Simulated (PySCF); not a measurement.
**SiH4O (Si(OH)H3) at FCI/STO-6G**

Aim: the vertical ionisation energy of SiH4O (Si(OH)H3) at FCI/STO-6G, from 2 runs. 

Program for the calculation: PySCF 2.14.0.

6 further runs of the same task are left out: 6 set aside as unsound or not needed.

## (1) Starting point

SiH4O: 6 atoms, total charge 0, spin state singlet. SMILES: `[H][Si]([H])([H])O`. Geometry: relaxed at GFN2-xTB.

Bond lengths: Si1–O2 1.625 Å, O2–H3 0.953 Å, Si1–H4 1.464 Å, Si1–H5 1.464 Å, Si1–H6 1.453 Å. Angles: Si1–O2–H3 122.4°, O2–Si1–H4 110.3°, O2–Si1–H5 110.3°, O2–Si1–H6 101.4°, H4–Si1–H5 108.8°, H4–Si1–H6 112.9°, H5–Si1–H6 112.9°.

## (2) The energy at FCI/STO-6G

Contents of geometry.xyz:

```xyz
6
H4OSi
Si    -0.059940    -0.114970    -0.407910
O     -0.059540    -0.091910     1.217130
H      0.327320     0.620940     1.717260
H      1.313150    -0.112770    -0.916850
H     -0.760380     1.058380    -0.933190
H     -0.760600    -1.359670    -0.676430
```

Contents of job.py:

```python
# Si(OH)H3
from pyscf import gto, scf, mcscf
from pyscf import fci

molecule = gto.Mole()
molecule.atom = 'geometry.xyz'
molecule.max_memory = 1860
molecule.charge = 0
molecule.verbose = 3
molecule.basis = 'sto-6g'
molecule.build()

mf = scf.RHF(molecule)
mf.conv_tol = 1e-10
mf.kernel()
if not mf.converged:
    mf = mf.newton().run(mf.mo_coeff, mf.mo_occ)

cas = mcscf.CASCI(mf, mf.mo_coeff.shape[-1] - 6, (molecule.nelec[0] - 6, molecule.nelec[1] - 6))  # full CI above the frozen core
cas.fcisolver = fci.direct_spin0.FCI(molecule)  # even spin states alone
cas.kernel()
print('<S^2> = %.4f' % cas.fcisolver.spin_square(cas.ci, cas.ncas, cas.nelecas)[0])
e_tot = cas.e_tot
print('E = %.10f Eh' % e_tot)
```

Started as:

```bash
$ OMP_NUM_THREADS=1 python job.py
```

Output:

```text
converged SCF energy = -364.77250366604
CASCI E = -364.873156653647  E(CI) = -42.9592906344685  S^2 = 0.0000000
<S^2> = 0.0000
E = -364.8731566536 Eh
```

Wall time 8.4 s (1 thread of Arm Neoverse V1, shared host); peak memory 0.25 GiB.

## (3) The doublet cation, same level

Contents of input.py:

```python
from pyscf import gto, scf, mcscf

mol = gto.M(
    atom=[
    ('Si', (-0.059940, -0.114970, -0.407910)),
    ('O', (-0.059540, -0.091910, 1.217130)),
    ('H', (0.327320, 0.620940, 1.717260)),
    ('H', (1.313150, -0.112770, -0.916850)),
    ('H', (-0.760380, 1.058380, -0.933190)),
    ('H', (-0.760600, -1.359670, -0.676430)),
],
    charge=1,
    spin=1,
    verbose=3,
    basis='sto-6g',
    max_memory=1860,
)

mf = scf.ROHF(mol)
mf.conv_tol = 1e-10
mf.kernel()
if not mf.converged:
    mf = mf.newton().run(mf.mo_coeff, mf.mo_occ)

cas = mcscf.CASCI(mf, mf.mo_coeff.shape[-1] - 6, (mol.nelec[0] - 6, mol.nelec[1] - 6))  # full CI above the frozen core
cas.fix_spin_(ss=0.75)
cas.kernel()
e_tot = cas.e_tot
print('E = %.10f Eh' % e_tot)
```

Started as:

```bash
$ OMP_NUM_THREADS=1 python input.py
```

Output:

```text
converged SCF energy = -364.519317149355
CASCI E = -364.615448748683  E(CI) = -42.7002566013210  S^2 = 0.7500000
E = -364.6154487487 Eh
```

Run time: 15 s. Hardware: 1 thread of Arm Neoverse V1, shared host; peak memory 0.28 GiB.

## (4) Outcome

At FCI/STO-6G, 6 core orbitals frozen:

```
                                                   quantity          value
                                singlet SiH4O: total energy  -364.87316 Eh
        singlet SiH4O: dipole moment (Hartree–Fock density)         1.36 D
         singlet SiH4O: HOMO energy (Hartree–Fock orbitals)       -9.25 eV
         singlet SiH4O: LUMO energy (Hartree–Fock orbitals)       13.55 eV
       singlet SiH4O: HOMO–LUMO gap (Hartree–Fock orbitals)       22.80 eV
 singlet SiH4O: correlation energy (6 core orbitals frozen)     -100.7 mEh
                               doublet cation: total energy  -364.61545 Eh
doublet cation: correlation energy (6 core orbitals frozen)      -96.1 mEh
         vertical ionisation energy (to the doublet cation)       7.013 eV
```

The vertical ionisation energy comes to 7.01 eV (162 kcal/mol). In a minimal basis such a difference can be off by several eV, whatever the method. Mulliken charges (singlet SiH4O) of the mean-field density run from -0.54 on O2 to +0.89 on Si1. Mulliken charges (doublet cation) of the mean-field density run from -0.11 on O2 to +0.89 on Si1.
